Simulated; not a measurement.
**How the smallest direct gap on the k points sampled of rhombohedral A7 As moves with the method**

No measured value is used here. Real grey arsenic is a semimetal with closely bound layers. In the cells relaxed here the layers have drifted far apart (hexagonal c of 15.4 to 22.3 Å), so the gaps are those of nearly separate layers, not of the real crystal. Whether a denser minimum lies lower at these levels was not tested.

```json
[
 {"level (code)": "PBE0", "value (eV)": "3.05", "cell (Å³/atom)": "31.12"},
 {"level (code)": "r²SCAN0", "value (eV)": "2.77", "cell (Å³/atom)": "28.59"},
 {"level (code)": "r²SCANh", "value (eV)": "___", "cell (Å³/atom)": "28.48"},
 {"level (code)": "Hartree–Fock", "value (eV)": "7.94", "cell (Å³/atom)": "42.62"}
]
```

Complete the blanks.


- r²SCANh, value (eV): 1.85

At these levels the smallest gap is indirect and lower: PBE0 2.44, r²SCAN0 2.05, r²SCANh 1.23, Hartree–Fock 7.54 eV. Computed values are for a static lattice. Spin–orbit coupling is included only where a level's name says +SOC; with heavier elements it mostly lowers gaps and can invert bands.  PBE0, r²SCAN0, r²SCANh, Hartree–Fock: the cell comes from a level without a dispersion term, which matters for the spacing of layers, chains or molecules. Each level is taken at its own relaxed cell. Cutoffs differ between the levels. The program's density-functional and Hartree–Fock values are scalar-relativistic unless marked +SOC, with PAW data made under PBE.
